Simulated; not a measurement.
We consider rock-salt MgSe, described by PBEsol+SOC (plane waves, PAW).

Run with plane-wave cutoff 520 eV, 10×10×10 k mesh, Fermi–Dirac smearing 0.01 eV, PAW data made under PBE.

The cell has the measured lattice: a = 5.4600 Å, b = 5.4600 Å, c = 5.4600 Å, α = 90.00°, β = 90.00°, γ = 90.00°.

Give the computed band gap and smallest direct gap on the k points sampled.


- band gap = 1.63 eV (indirect)
- smallest direct gap on the k points sampled = 2.33 eV

Note: cell and atoms aren't relaxed at this level (pressure -0.4 GPa).

Computed values are for the static lattice.

The program is an electronic-structure code.
